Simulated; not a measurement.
C₂H₆S, charge -1, doublet, at the geometry of the source list (a state made from the parent by changing its charge; the spin is typed, not shown lowest) (a gas-phase anion, which may not be bound at this level), with bond 7-3 at 2.4 times its length; SC-NEVPT2/STO-3G, CASSCF(3,3) run with an electronic-structure code.

Input for the program:
Input:
```yaml
crystal:
  periodic: [false, false, false]
  atoms:
    - {symbol: C, position_ang: [1.29300000, 0.41710000, 0.22150000]}
    - {symbol: S, position_ang: [0.02680000, 0.52700000, -1.07460000]}
    - {symbol: C, position_ang: [-1.29150000, -0.40520000, -0.24540000]}
    - {symbol: H, position_ang: [1.53740000, -0.62620000, 0.40090000]}
    - {symbol: H, position_ang: [2.16600000, 0.94740000, -0.14280000]}
    - {symbol: H, position_ang: [0.92390000, 0.88610000, 1.12960000]}
    - {symbol: H, position_ang: [-0.47550000, -2.83544000, 0.23220000]}
    - {symbol: H, position_ang: [-2.13930000, -0.42450000, -0.92220000]}
    - {symbol: H, position_ang: [-1.56480000, 0.09620000, 0.67950000]}
basis:
  gaussian:
    orbitals: STO-3G
total_charge: -1
correlation: {method: sc_nevpt2, electrons: all, active_space: {window: {electrons: 3, orbitals: 3}}}
magnetization: {spin_polarized: false, initial_magnetization: 1}
```

It wrote (shortened):

```
Functional definition: HF
315 factors; integrals over basis functions are off by at most 2.7e-5 eV
mean field evaluation 1: about -12814.1682 eV, gradient 1.9e1 eV
mean field evaluation 2: about -12814.3051 eV, gradient 1.9e1 eV
mean field evaluation 4: about -12818.8435 eV, gradient 3.8e0 eV
mean field evaluation 8: about -12819.0075 eV, gradient 4.3e-1 eV
mean field evaluation 16: about -12818.9332 eV, gradient 2.3e0 eV
mean field -12819.00628250 eV, -471.0897918473 hartree, gradient 1.6e-6 eV, S^2 0.750000; 1 other end points of the search recorded, 0 dependent functions left out
reference -12819.00628250 eV, -471.0897918473 hartree; 18, 17 occupied and 7, 8 virtual orbitals, 315 factors
state -12819.48352667 eV, -471.1073302472 hartree
state -12819.48352667 eV, -471.1073302472 hartree; corrected -12822.24586227 eV, -471.2088442079 hartree
Total energy: -12822.24586227 eV, -471.2088442079 hartree
```
